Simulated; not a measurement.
in.yaml

```yaml
crystal:
  periodic: [false, false, false]
  atoms:
    - {symbol: P, position_ang: [0.000000, 0.000000, 0.000000]}
    - {symbol: H, position_ang: [0.000000, 0.000000, 1.558600]}
basis:
  gaussian: {orbitals: def2-SVPD}
total_charge: -1
magnetization: {spin_polarized: false, initial_magnetization: 5}
correlation: {method: ccsd, electrons: outside_noble_gas}
accuracy: high
```

```sh
$ dft run in.yaml --threads 1 --pin off --events-out ev --progress --plain --max-ram 2393MiB
```

Output:

```
493 factors; integrals over basis functions are off by at most 3.6e-9 eV
mean field evaluation 1: about -9271.5092 eV, gradient 1.9e1 eV
mean field evaluation 2: about -9271.8837 eV, gradient 1.8e1 eV
mean field evaluation 4: about -9275.2479 eV, gradient 1.1e0 eV
mean field evaluation 8: about -9275.3032 eV, gradient 9.2e-2 eV
mean field evaluation 16: about -9275.3035 eV, gradient 2.1e-8 eV
mean field evaluation 32: about -9272.7927 eV, gradient 1.1e0 eV
mean field evaluation 64: about -9272.0233 eV, gradient 7.1e-1 eV
mean field evaluation 96: about -9273.0865 eV, gradient 1.7e-2 eV
mean field evaluation 128: about -9272.7011 eV, gradient 4.2e-2 eV
mean field evaluation 160: about -9272.0853 eV, gradient 7.1e0 eV
mean field -9275.30354519 eV, -340.8611182591 hartree, gradient 2.6e-8 eV, S^2 8.750000; 3 other end points of the search recorded, 0 dependent functions left out
mean field evaluation 192: about -9275.3644 eV, gradient 1.1e-3 eV
determinant -9275.30354519 eV, -340.8611182591 hartree, with singles and doubles -9278.03256983 eV, -340.9614080650 hartree
determinant -9273.08646197 eV, -340.7796419536 hartree, with singles and doubles -9275.82703268 eV, -340.8803560698 hartree
determinant -9272.70118967 eV, -340.7654834578 hartree, with singles and doubles -9275.23787384 eV, -340.8587048815 hartree
determinant -9272.34954353 eV, -340.7525607005 hartree, with singles and doubles -9274.98952190 eV, -340.8495781160 hartree
5 core orbitals not correlated: weight in the atoms' cores, before any rotation towards them, 1.000 or more for the frozen orbitals, at most 0.000 for the correlated occupied ones
reference -9275.30354519 eV, -340.8611182591 hartree; 6, 1 occupied and 21, 26 virtual orbitals, 493 factors
second order -2.17794343 eV of doubles, -0.03972625 eV of singles
cycle   1  -2.72915435 eV  change   -1.3e-4 eV  update   2.2e-4
cycle   2  -2.72924107 eV  change   -8.7e-5 eV  update   1.3e-4
cycle   3  -2.72923544 eV  change    5.6e-6 eV  update   3.3e-5
cycle   4  -2.72923040 eV  change    5.0e-6 eV  update   1.4e-5
cycle   5  -2.72924300 eV  change   -1.3e-5 eV  update   4.5e-6
cycle   6  -2.72924464 eV  change   -1.6e-6 eV  update   7.9e-7
cycle   7  -2.72924445 eV  change    1.9e-7 eV  update   2.7e-7
cycle   8  -2.72924437 eV  change    8.1e-8 eV  update   7.6e-8
cycle   9  -2.72924439 eV  change   -1.7e-8 eV  update   2.9e-8
cycle  10  -2.72924440 eV  change   -1.4e-8 eV  update   1.7e-8
cycle  11  -2.72924429 eV  change    1.1e-7 eV  update   4.1e-8
cycle  12  -2.72924427 eV  change    1.9e-8 eV  update   1.4e-8
cycle  13  -2.72924427 eV  change   2.8e-10 eV  update   4.1e-9
cycle  14  -2.72924427 eV  change   8.8e-10 eV  update   1.6e-9
cycle  15  -2.72924427 eV  change   7.0e-10 eV  update  5.1e-10
Total energy: -9278.03278946 eV, -340.9614161362 hartree
```

Ran on 1 thread of Arm Neoverse V2, shared host: 0.87 s wall, 0.09 GiB peak host memory.
